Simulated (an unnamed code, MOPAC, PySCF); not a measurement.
Noncovalent pair: CH4 (SMILES C) (first 5 atoms) with C2H4 (SMILES C=C); geometry from B3LYP-D3(BJ)/def2-TZVP.
(charge 0, multiplicity 1):
```xyz
11

C     -0.024     0.009    -0.104
H     -0.367     1.006    -0.378
H      0.896     0.088     0.473
H     -0.788    -0.486     0.493
H      0.163    -0.570    -1.008
C      0.239    -0.632     3.722
C     -0.198     0.617     3.652
H      0.416    -1.121     4.672
H      0.438    -1.215     2.832
H     -0.374     1.105     2.701
H     -0.397     1.201     4.542
```

Monomers are frozen at their geometry in the pair; levels with a basis set take the counterpoise correction. Rows marked so take none.

Rows in 3-21G carry no dispersion term and start afresh at each structure. The state that PM6 reach isn't checked.

The values were computed with the unnamed code (Gaussian basis) for Hartree–Fock, density functionals and correlated methods; MOPAC for PM6 (differences of heats of formation); PySCF for 3-21G rows, the dispersion terms. Values without a source in brackets are computed.

Q: One of these levels gives -3.9 kJ/mol for the interaction energy. Which?
(A) BHLYP-D3(BJ)/def2-TZVPPD
(B) PM6
(C) HF/3-21G (no counterpoise)

A: A, BHLYP-D3(BJ)/def2-TZVPPD. The others give -1.1 (PM6), 0.3 (HF/3-21G (no counterpoise))

The unnamed code is a program for electronic structure.
